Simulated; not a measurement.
**Loss of CH4: C3H6F → C2H2F + CH4**

Species: C3H6F `[CH2]CCF`, doublet; C2H2F `C=[C]F`, doublet; CH4 `C`, singlet. This is a balance of energies; it says nothing on the path, which may need atoms to shift.

Shapes, held fixed at every level: PBE0-D4/def2-TZVP. Flexible molecules stand in one conformer, not always the lowest. Programs: an electronic-structure code. The zero-point and thermal change to 298 K, harmonic and unscaled (PBE0-D4/def2-TZVP), is -11.1 kJ/mol.

**Question.** Estimate ΔH(298 K) of this reaction.

**Answer.** B2PLYP/def2-TZVPP gives ΔH(298 K) = +112.9 kJ/mol; the levels span +105.8 to +142.3. The median of the levels is +122.7. No measured value is set beside it here. Spin contamination: C2H2F (⟨S²⟩ up to 0.93). Open shells run unrestricted. Core time is wall time times threads, on shared x86 and Arm servers, and rough.

```tsv
level	kind	ΔH(298 K) (kJ/mol)	core time (sum over the molecules)
HF/def2-TZVPP	Hartree–Fock	+105.8	–
SPW92/def2-TZVPP	LDA	+142.3	6.4 s
r2SCAN-D4/def2-TZVPP	meta-GGA	+120.3	28 s
B3LYP-D4/def2-TZVPP	global hybrid	+112.0	17 s
BHLYP-D4/def2-TZVPP	global hybrid	+130.6	16 s
PBE0-D4/def2-TZVPP	global hybrid	+131.4	14 s
wB97M-V/def2-TZVPP	range-separated hybrid	+125.1	48 s
B2PLYP/def2-TZVPP	double hybrid	+112.9	23 s
```

Timing: 27 timed runs behind this (inputs of 5 to 10 atoms) took 0.2 s to 3.7 min of wall time each (median 1.7 s), on 2 to 4 threads of Arm Neoverse V2 (where recorded). Some hosts were shared, so the times are rough. The program was a development build.
